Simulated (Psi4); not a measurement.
# B97-3c/def2-mTZVP (density fitting, force field UFF) run of CH3F (SMILES CF)

We compute a geometry optimisation of CH3F. The job is set up through a Python script.

The results are computed with Psi4 1.11.

**1. The system as given**

The species is CH3F (5 atoms), typed as a singlet with charge 0. As SMILES, `CF`. The shape is built from the SMILES string. The run starts from this shape.

Bond lengths: C1–F2 1.382 Å, C1–H3 1.109 Å, C1–H4 1.109 Å, C1–H5 1.109 Å. Angles: F2–C1–H3 109.5°, F2–C1–H4 109.5°, F2–C1–H5 109.5°, H3–C1–H4 109.5°, H3–C1–H5 109.5°, H4–C1–H5 109.5°.

**2. A geometry optimisation at B97-3c/def2-mTZVP (density fitting, force field UFF)**

The input, ch3f.py:

```python
import psi4
from rdkit import Chem
from rdkit.Chem import AllChem

psi4.set_memory('1600 MB')
psi4.set_num_threads(1)
psi4.set_output_file('output.dat', False)

rd = Chem.AddHs(Chem.MolFromSmiles('CF'))
AllChem.EmbedMolecule(rd, randomSeed=794)
AllChem.UFFOptimizeMolecule(rd, maxIters=2000)
atoms = '\n'.join(Chem.MolToXYZBlock(rd).splitlines()[2:])
m = psi4.geometry('0 1\n' + atoms + '\nsymmetry c1')

options = {'geom_maxiter': 60}
psi4.set_options(options)

energy_value = psi4.optimize('B97-3C')
print(f'B97-3C energy: {energy_value:.10f} Eh')
print(m.to_string(dtype='xyz', units='Angstrom'))
```

Run with:

```bash
$ python ch3f.py
```

output.dat:

```text
Psi4 1.11 release

gradient() will perform analytic gradient computation.

   => Loading Basis Set <=

    Name: DEF2-MTZVP
    Role: ORBITAL
    Keyword: BASIS

   => B973C: Empirical Dispersion <=

        s6 =       1.000000
        s8 =       1.500000
        a1 =       0.370000
        a2 =       4.100000
        s9 =       1.000000

         ---------------------------------------------------------
                                   SCF
                              RKS Reference
                        1 Threads,   1525 MiB Core
         ---------------------------------------------------------

  ==> Geometry <==

    Molecular point group: c1
    Full point group: C1

    Geometry (in Angstrom), charge = 0, multiplicity = 1:

[... 140 lines left out ...]
   @DF-RKS iter   6:  -139.68982104526881   -1.20709e-05   1.34000e-05 DIIS
[... 43 lines left out ...]
    VV10 Nonlocal Energy =                  0.0000000000000000
[... 272 lines left out ...]
   @DF-RKS iter   1:  -139.69046564449934    1.29590e-02   1.66605e-04 ADIIS/DIIS
[... 26 lines left out ...]
    Two-Electron Energy =                 106.3451705815104731
[... 190 lines left out ...]
    Weights Tolerance      =       1.00E-15
[... 46 lines left out ...]
    Nuclear Repulsion Energy =             37.2777926764591285
[... 120 lines left out ...]
	   Step    Total Energy     Delta E     Max Force     RMS Force      Max Disp      RMS Disp
[... 125 lines left out ...]
    Final Occupation by Irrep:
[... 123 lines left out ...]
	                                 ==> Convergence Check <==
[... 107 lines left out ...]
  Energy and wave function converged.
[... 99 lines left out ...]
    Weights Tolerance      =       1.00E-15
[... 47 lines left out ...]
	                                 ==> Convergence Check <==

	Measures of convergence in internal coordinates in au.

	Criteria marked as inactive (o), active & met (*), and active & unmet ( ).

	----------------------------------------------------------------------------------------------
	   Step    Total Energy     Delta E     Max Force     RMS Force      Max Disp      RMS Disp
	----------------------------------------------------------------------------------------------
	  Convergence Criteria     1.00e-06 *    3.00e-04 *             o    1.20e-03 *             o
	----------------------------------------------------------------------------------------------
	     5    -139.69051952   -7.15e-07 *    8.25e-05 *    1.90e-05 o    3.88e-04 *    1.87e-04 o  ~
	----------------------------------------------------------------------------------------------

Next Geometry in Ang
	Fragment 1 (Ang)

	    C  -0.7376798868   0.0763574607  -0.0651721449
	    F   0.6394708911  -0.0661987143   0.0564782281
	    H  -1.1786033896   0.1466747552   0.9284462205
	    H  -1.1416144521  -0.7899209535  -0.5877082159
	    H  -0.9544491519   0.9822115341  -0.6300484134

    Final optimized geometry and variables:
    Molecular point group: c1
    Full point group: C1

    Geometry (in Angstrom), charge = 0, multiplicity = 1:

    C           -0.737601874123     0.076348510877    -0.065170260096
    F            0.639619117636    -0.066206442665     0.056512865412
    H           -1.178652692900     0.146674172553     0.928398633695
    H           -1.141703890711    -0.789855498984    -0.587702439158
    H           -0.954536649252     0.982163340436    -0.630043125306

[set-up sections that repeat, and orbital energies of the middle runs, are left out above]
```

On the terminal:

```text
Optimizer: Optimization complete!
B97-3C energy: -139.6905195216 Eh
5
0 1 CFH3
C                    -0.737601874123     0.076348510877    -0.065170260096
F                     0.639619117636    -0.066206442665     0.056512865412
H                    -1.178652692900     0.146674172553     0.928398633695
H                    -1.141703890711    -0.789855498984    -0.587702439158
H                    -0.954536649252     0.982163340436    -0.630043125306
```

It took 10 s on 1 thread of Intel Xeon 6975P-C (Granite Rapids), shared host; peak memory 0.44 GiB.

Step by step:

```
step  energy from the first frame kept (eV)  largest force (eV/Å)
   0                                 0.0000                0.7573
   1                                -0.0184                0.2333
   2                                -0.0188                0.1066
   3                                -0.0190                0.0180
   4                                -0.0190                0.0040
```

After the run. Bond lengths: C1–F2 1.390 Å, C1–H3 1.089 Å, C1–H4 1.089 Å, C1–H5 1.089 Å. Angles: F2–C1–H3 109.1°, F2–C1–H4 109.1°, F2–C1–H5 109.1°, H3–C1–H4 109.8°, H3–C1–H5 109.8°, H4–C1–H5 109.8°.

**3. Outcome**


| quantity | value |
| --- | --- |
| total energy at the end | -139.69052 Eh |
| dipole moment | 1.91 D |
| HOMO energy | -8.00 eV |
| LUMO energy | 1.06 eV |
| HOMO–LUMO gap | 9.05 eV |

In words: At the final geometry: Bond lengths: C1–F2 1.390 Å, C1–H3 1.089 Å, C1–H4 1.089 Å, C1–H5 1.089 Å. Angles: F2–C1–H3 109.1°, F2–C1–H4 109.1°, F2–C1–H5 109.1°, H3–C1–H4 109.8°, H3–C1–H5 109.8°, H4–C1–H5 109.8°. The optimisation took 5 steps and changed the energy by -0.019 eV.
